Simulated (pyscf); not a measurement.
[O=Al]• + H₃C–OH → H₃C–O–AlH–O•, an insertion (doublet surface; H–O broken, Al–O, Al–H formed). Optimised with ωB97X-D3(BJ)/def2-SVP in PySCF. Energies in eV from the separated reactants.

Small-basis levels: PySCF, no dispersion term, spherical d functions. AM1 to PM7: differences of heats of formation from MOPAC, which are fitted to 298 K values and so differ in kind from electronic energies by zero-point and thermal terms. Open shells are spin-unrestricted; at HF/3-21G the saddle is strongly spin-contaminated (⟨S²⟩ = 1.03, against 0.75 for a pure doublet).

| level | barrier | reaction energy |
|---|---|---|
| HF/3-21G | 1.17 | -3.08 |
| HF/6-31G* | ___ | -2.78 |
| BP86/6-31G* | 0.30 | -1.31 |
| PBE/6-31G* | 0.24 | -1.33 |
| B3LYP/STO-3G | 0.20 | -3.31 |
| B3LYP/LANL2DZ | 0.71 | -1.57 |
| PBE/def2-SVP | 0.21 | -1.35 |
| PM6 | -0.19 | -0.02 |
| PM7 | ___ | -1.71 |
| ωB97M-D3(BJ)/def2-TZVP | ___ | -1.71 |

**Question.** What belongs in the gaps?

**Answer.** 
- HF/6-31G*, barrier: 1.40
- PM7, barrier: -1.90
- ωB97M-D3(BJ)/def2-TZVP, barrier: 0.55

Against the last row the barrier runs from -2.44 (PM7) to +0.85 eV (HF/6-31G*). At PM6, PM7 this geometry lies under both the separated reactants and the product, so the entry may be no barrier of that level: it is a single point on another level's saddle. ωB97M-D3(BJ)/def2-TZVP has limits of its own. On the reactant side the descent ends in an adduct with a Al–O contact, 0.95 eV under the separated species and 1.38 eV under the saddle at ωB97X-D3(BJ)/def2-TZVP. What is counted as formed (Al–O) is already present as a longer contact in the reactant adduct; forming that adduct is a step of its own. At ωB97X-D3(BJ)/def2-TZVP the barrier from the zero used here is 0.43 eV. H₃C–O–AlH–O• lies 1.46 eV over its isomer [H₃C–O–Al–OH]• (electronic energy, ωB97M-D3(BJ)/def2-TZVP). One saddle was located; it need not be the lowest between these sides. The term symbol of open-shell O=Al was not checked; spin-orbit terms are left out.
